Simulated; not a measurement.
The input, for the program:

```yaml
crystal:
  periodic: [false, false, false]
  atoms:
    - {symbol: B, position_ang: [0.000000, 0.000000, 1.782800]}
    - {symbol: Ga, position_ang: [0.000000, 0.000000, -0.119700]}
    - {symbol: H, position_ang: [0.000000, 0.000000, -1.663100]}
basis:
  gaussian: {orbitals: 6-31G}
total_charge: 1
magnetization: {spin_polarized: false, initial_magnetization: 4}
correlation: {active_space: {window: {electrons: 6, orbitals: 6}, states: [{multiplicity: 5, irrep: 12, weights: [1]}]}}
```

```sh
$ dft run in.yaml --threads 1 --pin off --events-out ev --progress --plain --max-ram 2393MiB
```

**Question.** One thing in this input was set wrong on purpose, beside settings that are merely unusual. What is the gravest fault, and what does the program do?

**Answer.** Irrep not in the group. How the run ends: stopped by an error.
```
694 factors; integrals over basis functions are off by at most 2.1e-7 eV
mean field evaluation 1: about -52994.8926 eV, gradient 1.2e1 eV
mean field evaluation 2: about -52994.9256 eV, gradient 1.2e1 eV
mean field evaluation 4: about -52996.6047 eV, gradient 3.3e0 eV
mean field evaluation 8: about -52996.7748 eV, gradient 7.2e-1 eV
mean field evaluation 16: about -52997.2503 eV, gradient 2.3e-1 eV
mean field evaluation 32: about -52995.7504 eV, gradient 9.8e0 eV
mean field -52997.25173551 eV, -1947.6130784527 hartree, gradient 5.4e-7 eV, S^2 6.000000; 1 other end points of the search recorded, 0 dependent functions left out
reference -52997.25173551 eV, -1947.6130784527 hartree; 20, 16 occupied and 20, 24 virtual orbitals, 694 factors
Error: the irrep 12 is not accepted for these orbitals, which take A1, B1, B2, A2, or 1 to 4
```

The run behind this (3 atoms in its input) lasted 0.82 s of wall time on one thread of AMD EPYC 7B13. The host was shared, and the program was a development build.
